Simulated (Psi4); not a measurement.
# HNCO (isocyanic acid) at SVWN5/def2-TZVPP

What is the energy change on altering one bond length of HNCO (isocyanic acid) at SVWN5/def2-TZVPP? 

Program for the calculation: Psi4 1.11.

6 further runs of the same task are left out: 6 that didn't finish.

## 1. The molecule

The species is HNCO (4 atoms), meant as a singlet with charge 0. SMILES: `N=C=O`. Geometry: relaxed at PBE0-D4/def2-TZVP.

Bond lengths: N1–C2 1.208 Å, C2–O3 1.161 Å, N1–H4 1.004 Å. Angles: N1–C2–O3 173.0°, C2–N1–H4 125.4°.

## 2. A single-point energy at SVWN5/def2-TZVPP

Contents of run.py:

```python
import psi4

psi4.set_memory('1600 MB')
psi4.set_num_threads(1)
psi4.set_output_file('run.log', False)

m = psi4.geometry("""
0 1
N      0.505000    -0.390800    -0.422600
C     -0.462300     0.160800     0.046400
O     -1.461800     0.645200     0.383400
H      1.419000    -0.415200    -0.007200
symmetry c1
""")

psi4.set_options({
    'basis': 'def2-TZVPP',
    'reference': 'rks',
    'puream': True,
    'e_convergence': 1e-09,
    'd_convergence': 1e-08,
    'scf_type': 'pk',
    'dft_radial_points': 99,
    'dft_spherical_points': 590,
})

energy_value, wavefunction = psi4.energy("scf", dft_functional={"name": "SVWN5", "x_functionals": {"LDA_X": {}}, "c_functionals": {"LDA_C_VWN": {}}}, return_wfn=True)
psi4.oeprop(wavefunction, "MAYER_INDICES", "DIPOLE", "WIBERG_LOWDIN_INDICES", title="SCF")
print('E =', round(energy_value, 9))
```

The run is started by

```console
$ python run.py
```

run.log:

```text
[...]
  Running in c1 symmetry.
[...]
  Nuclear repulsion =   59.480594069378860
[...]
  Multiplicity = 1
[...]
  Nalpha       = 11
  Nbeta        = 11
[...]
    Number of basis functions: 107
[...]
   @RKS iter   1:  -167.14532551264057   -7.98895e-02   8.23504e-03 ADIIS/DIIS
[...]
   @RKS iter  12:  -167.44229056079172   -1.19371e-12   1.02322e-09 DIIS
[...]
    Orbital Energies [Eh]
    ---------------------
    Doubly Occupied:
       1A    -18.664452     2A    -13.889470     3A     -9.916262
       4A     -1.027641     5A     -0.868663     6A     -0.558101
       7A     -0.460204     8A     -0.429680     9A     -0.425962
      10A     -0.301122    11A     -0.278876
[...]
  @RKS Final Energy:  -167.44229056079172
   => Energetics <=
    Nuclear Repulsion Energy =             59.4805940693788600
    One-Electron Energy =                -346.6300767098726965
    Two-Electron Energy =                 139.5906160691015998
    DFT Exchange-Correlation Energy =     -19.8834239893994926
    Empirical Dispersion Energy =           0.0000000000000000
    VV10 Nonlocal Energy =                  0.0000000000000000
    Total Energy =                       -167.4422905607917187
[...]
 Multipole Moments:
 ------------------------------------------------------------------------------------
     Multipole            Electronic (a.u.)      Nuclear  (a.u.)        Total (a.u.)
 ------------------------------------------------------------------------------------
 L = 1.  Multiply by 2.5417464519 to convert [e a0] to [Debye]
 Dipole X            :         -0.9748858            1.7679693            0.7930836
 Dipole Y            :          0.4350901           -0.5238936           -0.0888035
 Dipole Z            :          0.2638365           -0.0203745            0.2434620
 Magnitude           :                                                    0.8343509
[...]
```

Standard output:

```text
E = -167.442290561
```

Wall time 35 s (1 thread of AMD EPYC, shared host); peak memory 0.54 GiB.

## 3. The distorted shape at the same level

Contents of chno.inp:

```
memory 1600 MB

molecule molecule1 {
  0 1
  N     -1.11836827    -0.68317379    -1.74060217
  C     -2.94630035     0.35919914    -0.85432061
  O     -4.83508161     1.27458248    -0.21748291
  H      2.68152137    -0.78461429    -0.01360603
  units au
  symmetry c1
  no_reorient
  no_com
}

set {
  basis def2-TZVPP
  puream true
  e_convergence 1e-09
  d_convergence 1e-08
  scf_type pk
  dft_radial_points 99
  dft_spherical_points 590
}

energy("scf", dft_functional={"name": "SVWN5", "x_functionals": {"LDA_X": {}}, "c_functionals": {"LDA_C_VWN": {}}})
print_variables()
```

The run is started by

```console
$ psi4 chno.inp chno.out -n 1
```

chno.out:

```text
[...]
  Running in c1 symmetry.
[...]
  Nuclear repulsion =   56.547364733667003
[...]
  Multiplicity = 1
[...]
  Nalpha       = 11
  Nbeta        = 11
[...]
    Number of basis functions: 107
[...]
   @RKS iter   1:  -166.75107137393334    8.86710e-02   8.79753e-03 ADIIS/DIIS
[...]
   @RKS iter  18:  -167.25751442995931   -5.68434e-12   2.52053e-09 DIIS
[...]
    Orbital Energies [Eh]
    ---------------------
    Doubly Occupied:
       1A    -18.675472     2A    -13.904833     3A     -9.902248
       4A     -1.033746     5A     -0.842927     6A     -0.471706
       7A     -0.437163     8A     -0.427151     9A     -0.373868
      10A     -0.290621    11A     -0.265161
[...]
  @RKS Final Energy:  -167.25751442995931
   => Energetics <=
    Nuclear Repulsion Energy =             56.5473647336670027
    One-Electron Energy =                -340.9222531884212799
    Two-Electron Energy =                 136.8005200819334561
    DFT Exchange-Correlation Energy =     -19.6831460571384973
    Empirical Dispersion Energy =           0.0000000000000000
    VV10 Nonlocal Energy =                  0.0000000000000000
    Total Energy =                       -167.2575144299593148
[...]
 Multipole Moments:
 ------------------------------------------------------------------------------------
     Multipole            Electronic (a.u.)      Nuclear  (a.u.)        Total (a.u.)
 ------------------------------------------------------------------------------------
 L = 1.  Multiply by 2.5417464519 to convert [e a0] to [Debye]
 Dipole X            :         62.4384461          -61.5055115            0.9329346
 Dipole Y            :         -6.8017204            6.7850239           -0.0166966
 Dipole Z            :         19.5017261          -19.0636082            0.4381179
 Magnitude           :                                                    1.0308215
[...]
```

Wall time 38 s (1 thread of AMD EPYC, shared host); peak memory 0.61 GiB.

## 4. Outcome

Level: SVWN5/def2-TZVPP.

```
                                                         quantity          value
                                        first shape: total energy  -167.44229 Eh
                                       first shape: dipole moment         2.12 D
                                         first shape: HOMO energy       -7.59 eV
                                         first shape: LUMO energy       -1.10 eV
                                       first shape: HOMO–LUMO gap        6.49 eV
                                    distorted shape: total energy  -167.25751 Eh
                                   distorted shape: dipole moment         2.62 D
                                     distorted shape: HOMO energy       -7.22 eV
                                     distorted shape: LUMO energy       -6.60 eV
                                   distorted shape: HOMO–LUMO gap        0.62 eV
energy change with the N1–H4 bond stretched from 1.004 to 2.209 Å       5.028 eV
```

**Reading.** One bond (distorted shape) is far stretched, which a spin-restricted single reference describes badly; a broken-symmetry solution may lie lower. With the N1–H4 bond stretched from 1.004 to 2.209 Å the energy rises by 5.03 eV (116 kcal/mol). The first shape isn't relaxed at this level, so the change isn't measured from a minimum. A restricted reference can't describe the breaking bond well at this length.
